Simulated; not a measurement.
Seven cases of atomisation energy with Al to Br (electronic energies, kcal/mol); geometries: B3LYP-D3(BJ)/def2-TZVP. The cases were drawn at random from those of this class that have a high level and all functionals, leaving out states under which another spin lies or may lie. Left out are anions, K, Ca, elements past Kr, ionisation of Li, Na and Mg, pi-pi* triplets of linear molecules and other triplets made from a closed-shell parent. Runs that doubt their state, and full CI more than 15 mEh from coupled cluster, are set aside; a case stays where another high level and all functionals remain. AFQMC serves as high level only in triple zeta or larger, with a steady walk, a bar under 0.8 kcal/mol and agreement with other high levels or trials where they ran; where none ran, an unstable determinant or (outside 3d species) a high T1 diagnostic also bars it, so strongly correlated cases are thinned. No case was kept or dropped by the size of a functional's miss. High levels with a bar over 0.5 kcal/mol are left out too, and the seventh case lies inside the range of the six. Affinities count positive where energy is released, gaps as the second state minus the first. PBE0 is by the program in def2-TZVPD. High levels: P = CCSD(T)/CBS(cc-pV(Q+d)Z,cc-pV(5+d)Z) + [CCSDT(Q) - CCSD(T)]/cc-pV(D+d)Z + core + X2C; Q = CCSD(T)/CBS(cc-pV(Q+d)Z,cc-pV(5+d)Z) + [CCSDT(Q) - CCSD(T)]/cc-pV(Q+d)Z + [CCSDTQ - CCSDT(Q)]/cc-pV(D+d)Z + core + X2C; R = CCSD(T)/CBS(cc-pV(Q+d)Z,cc-pV(5+d)Z) + [CCSDT(Q) - CCSD(T)]/cc-pV(T+d)Z + [CCSDTQ - CCSDT(Q)]/cc-pV(D+d)Z + core + X2C; S = CCSD(T)/CBS(cc-pV(T+d)Z,cc-pV(Q+d)Z) + [CCSDT(Q) - CCSD(T)]/cc-pV(D+d)Z + core + X2C; T = CCSD(T)/CBS(cc-pV(T+d)Z,cc-pV(Q+d)Z) + [CCSDT(Q) - CCSD(T)]/cc-pV(T+d)Z + core + X2C. Radicals and triplets start from unrestricted determinants; spin-orbit coupling is neglected. CBS(X,Y): correlation extrapolated as X^-3, Hartree-Fock from the larger set (Q,5: extrapolated as (X+1)exp(-9√X)). A bracket is a step between two methods taken in the basis named. Functionals run without relativity, which enters their misses. '+ core + X2C': CCSD(T) terms for core correlation (cc-pwCVTZ, 1s frozen past Ne) and scalar relativity (cc-pVTZ-DK). Where a partner has so few electrons that a lower coupled-cluster level is exact, that level stands in. The T1 diagnostic of OSi ([O+]#[Si-], singlet) reaches 0.030 in the sets run. The UHF reference of H3Si2 ([SiH]=[SiH2], doublet) is spin-contaminated (<S^2> up to 0.19 over the pure value in the sets run).

```tsv
case	PBE0	level	high level
Si2H3 (SMILES [SiH]=[SiH2], doublet)	283.5	T	287.3
C3H8S (SMILES CC(C)S)	1065.5	S	1068.6
AlCl2 (SMILES [Al]([Cl])[Cl], doublet)	192.5	P	194.1
BH2S (SMILES [BH]S, doublet)	269.8	R	265.8
SiO (oxosilicon, SMILES [Si-]#[O+])	182.4	Q	192.5
AlF3 (SMILES [Al]([F])([F])[F])	410.8	P	429.8
C2H6S (methylsulfanylmethane, SMILES CSC)	767.7	S	withheld
```

Fit a straight line from PBE0 to the high level over the first six rows by least squares, predict the seventh, and compare with the calculation.

Means: PBE0 400.75, high level 406.35. Sxx = 563934, Sxy = 563725, slope 0.9996, intercept +5.76 kcal/mol; residual standard deviation 8.9 kcal/mol. Seventh row: 0.9996·(767.7) +5.76 = 773.2 kcal/mol. The calculation gave 770.1 kcal/mol: the line differs from it by +3.1, PBE0 itself by -2.4.
